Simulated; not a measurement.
A run for the program: R-PBE0/def2-TZVPPD on H2O (SMILES O) with ghost functions, monomers drawn apart or pushed together. Files ending in .json are basis or fitting sets from the Basis Set Exchange.

Input:
```yaml
crystal:
  periodic: [false, false, false]
  atoms:
    - {symbol: O, position_ang: [-0.15151973, -0.19337327, 2.23726164]}
    - {symbol: H, position_ang: [-0.80634930, -0.90256202, 2.19308838]}
    - {symbol: H, position_ang: [0.63790391, -0.55598101, 2.66037886]}
basis:
  gaussian:
    orbitals: def2-TZVPPD.json
    ghost_atoms:
      - {symbol: B, position_ang: [0.21063250, 0.24930107, 0.78962312]}
      - {symbol: H, position_ang: [0.61722313, -0.76718016, 0.28698297]}
      - {symbol: H, position_ang: [-0.85291573, 0.63723910, 0.39399765]}
      - {symbol: H, position_ang: [1.03722783, 1.09088237, 1.00556400]}
hamiltonian:
  xc: {name: PBE0}
scf: {lower_state_search: off}
```

Output:

```
WARN dft: RAYON_NUM_THREADS=1 ignored (pool sized by the plan → 1); use --threads N
Functional definition: PBE0
these checks for a lower state are left out or cut short: stability, starts, cluster_reference, orbital_swaps, neighbouring_geometries, increment
integrals: 0.04 GiB planned
599 factors; their error is unknown
mean field: 0.50 GiB planned
mean field evaluation 1: about -2074.4654 eV, gradient 5.0e1 eV
mean field evaluation 2: about -2067.0961 eV, gradient 8.1e1 eV
mean field evaluation 4: about -2078.4846 eV, gradient 2.8e-1 eV
mean field evaluation 8: about -2078.4899 eV, gradient 2.4e-3 eV
mean field -2078.48987806 eV, -76.3830941675 hartree, gradient 4.5e-6 eV, S^2 0.000000; 0 other end points of the search recorded, 0 dependent functions left out
reference -2078.48990661 eV, -76.3830952170 hartree; 5, 5 occupied and 157, 157 virtual orbitals, 599 factors
Total energy: -2078.48990661 eV, -76.3830952170 hartree
Checks for a lower state left out: stability, starts, cluster_reference, orbital_swaps, neighbouring_geometries, increment
```

Self-consistency was reached.

Cost: very roughly 0.7 core-seconds.
